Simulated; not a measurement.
Band gap of 6H-SiC (P6₃mc, No. 186) at several levels of theory

No measured gap is used here.

```json
[
 {"level (code)": "LDA", "value (eV)": "1.98 (indirect)"},
 {"level (code)": "BLYP", "value (eV)": "(withheld)"},
 {"level (code)": "PBE", "value (eV)": "2.03 (indirect)"},
 {"level (code)": "PBEsol", "value (eV)": "(withheld)"},
 {"level (code)": "RPBE", "value (eV)": "2.04 (indirect)"},
 {"level (code)": "r²SCAN", "value (eV)": "(withheld)"},
 {"level (code)": "HSE06", "value (eV)": "2.92 (indirect)"},
 {"level (code)": "PBE0", "value (eV)": "3.65 (indirect)"},
 {"level (code)": "r²SCAN0", "value (eV)": "3.87 (indirect)"},
 {"level (code)": "Hartree–Fock", "value (eV)": "9.40 (indirect)"}
]
```

Fill in the missing entries.


- BLYP, value (eV): 2.34 (indirect)
- PBEsol, value (eV): 1.92 (indirect)
- r²SCAN, value (eV): 2.39 (indirect)

Computed values are for a static lattice.  Values are at the measured cell. Cutoffs and k meshes differ between the levels. The program's density-functional and Hartree–Fock values are scalar-relativistic unless marked +SOC, with PAW data made under PBE.
